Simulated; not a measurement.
Job for the program: R-CCSD(T)/6-31G on PH3 (SMILES P), a point of a bond scan (R = 1.419 Å).

Input:
```yaml
crystal:
  periodic: [false, false, false]
  atoms:
    - {symbol: P, position_ang: [-0.00103210, 0.00010287, 0.12823017]}
    - {symbol: H, position_ang: [-0.48091308, 1.08787901, -0.64593633]}
    - {symbol: H, position_ang: [1.19074613, -0.12373938, -0.63150938]}
    - {symbol: H, position_ang: [-0.69435148, -0.96568273, -0.64600679]}
basis:
  gaussian:
    orbitals: 6-31G
    pivot_positions_ang: [[-0.00103210, 0.00010287, 0.12823017], [-0.48091308, 1.08787901, -0.64593633], [1.19074613, -0.12373938, -0.63150938], [-0.69435148, -0.96568273, -0.64600679]]
magnetization: {spin_polarized: false}
correlation: {method: ccsd_t, electrons: outside_noble_gas}
scf: {lower_state_search: off}
output: {orbitals: {seedname: ./end}}
```

The log:

```
WARN dft: RAYON_NUM_THREADS=2 ignored (pool sized by the plan → 2); use --threads N
Functional definition: HF
these checks for a lower state are left out or cut short: stability, starts, cluster_reference, orbital_swaps, neighbouring_geometries, increment
integrals: 0.00 GiB planned
249 factors; integrals over basis functions are off by at most 2.3e-4 eV
mean field: 0.04 GiB planned
mean field evaluation 1: about -9316.6525 eV, gradient 8.9e0 eV
mean field evaluation 2: about -9316.6537 eV, gradient 8.9e0 eV
mean field evaluation 4: about -9317.0639 eV, gradient 4.7e-1 eV
mean field evaluation 8: about -9317.0654 eV, gradient 1.8e-6 eV
mean field -9317.06543655 eV, -342.3958394596 hartree, gradient 1.2e-6 eV, S^2 0.000000; 0 other end points of the search recorded, 0 dependent functions left out
5 core orbitals not correlated
reference -9317.06543655 eV, -342.3958394596 hartree; 4, 4 occupied and 10, 10 virtual orbitals, 249 factors
second order -1.73171157 eV of doubles, -0.00000000 eV of singles
coupled cluster: 0.04 GiB planned
cycle   1  -2.12524350 eV  change   -3.9e-1 eV  update   5.0e-2
cycle   2  -2.30334956 eV  change   -1.8e-1 eV  update   1.9e-2
cycle   3  -2.30846799 eV  change   -5.1e-3 eV  update   3.7e-3
cycle   4  -2.30934309 eV  change   -8.8e-4 eV  update   8.5e-4
cycle   5  -2.30908164 eV  change    2.6e-4 eV  update   2.1e-4
cycle   6  -2.30909868 eV  change   -1.7e-5 eV  update   5.9e-5
cycle   7  -2.30911142 eV  change   -1.3e-5 eV  update   1.1e-5
cycle   8  -2.30910556 eV  change    5.9e-6 eV  update   2.2e-6
perturbative correction -0.02105382 eV, -0.0007737137 hartree
Total energy: -9319.39559593 eV, -342.4814712372 hartree
Checks for a lower state left out: stability, starts, cluster_reference, orbital_swaps, neighbouring_geometries, increment
```

The calculation finished and met its thresholds.

Cost: very roughly 0.5 core-seconds.
